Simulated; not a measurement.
Program: an electronic-structure code.

Input file:

```yaml
crystal:
  periodic: [false, false, false]
  atoms:
    - { symbol: Si, position_ang: [0.007116, 0.029203, 0.058331] }
    - { symbol: "N", position_ang: [0.046031, 0.12238, 1.764417] }
    - { symbol: H, position_ang: [-0.801572, 0.246372, 2.308762] }
    - { symbol: H, position_ang: [0.762318, -0.351766, 2.305043] }
    - { symbol: H, position_ang: [1.395651, 0.175942, -0.447098] }
    - { symbol: H, position_ang: [-0.930378, 1.066197, -0.442399] }
    - { symbol: F, position_ang: [-0.538966, -1.394328, -0.528956] }
basis:
  gaussian: { orbitals: def2-SVP }
hamiltonian:
  xc: r2scan
  dispersion: d4
md:
  timestep: 0.5
  n_steps: 25
  ensemble: nvt_langevin
  temperature: 1500.0
  initial_velocities: maxwell_boltzmann
  seed: 277789
  friction: 0.001
  temperature_schedule: [{ n_steps: 500, end_temperature: 100.0 }]
```

Launched with:

```bash
$ dft run input.yaml --threads 1 --pin off --max-ram 2048MiB --backend cpu --events-out ev --progress --plain --runs-dir out
```

Q: What happens when this is run?

A: The program refused the input.

```
Error: invalid value for `md.temperature_schedule`: takes 500 steps (the sum of its n_steps), more than the run's md.n_steps: 25 — raise that, or shorten the schedule
```

Cost: the r2SCAN-D4/def2-SVP dynamics run behind this (7 atoms in its input) lasted 0.03 s of wall time on one thread of Intel Xeon Platinum 8488C (Sapphire Rapids). The host was shared with other jobs. The program was a development build.
